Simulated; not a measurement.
Species: boron atom, B, net charge 0, doublet state.

Property: electron affinity (to the triplet state of charge -1; a negative value means that the extra electron is unbound and the number depends on the basis; each state is the SCF solution reached for its spin), in eV. Cores are frozen in the correlated levels unless marked. UHF or UKS for open shells. No spin-orbit coupling. No relativistic terms. Anions need diffuse functions: aug- sets have them; def2-D sets add few. Basis-set limits of correlation are two-point, X^-3; Hartree-Fock from the larger set.

CCSD(T)/CBS(aug-cc-pVTZ,aug-cc-pVQZ) gives 0.25 eV.

Q: Another calculation gave 0.27 eV. Which level was it?
A. BHLYP/def2-TZVPD
B. wB97X/def2-TZVPD
C. PBE/def2-TZVPD
D. SVWN5/def2-TZVPD

A: C, PBE/def2-TZVPD. The others give -0.04 (BHLYP), 0.08 (wB97X), 0.41 (SVWN5) eV.
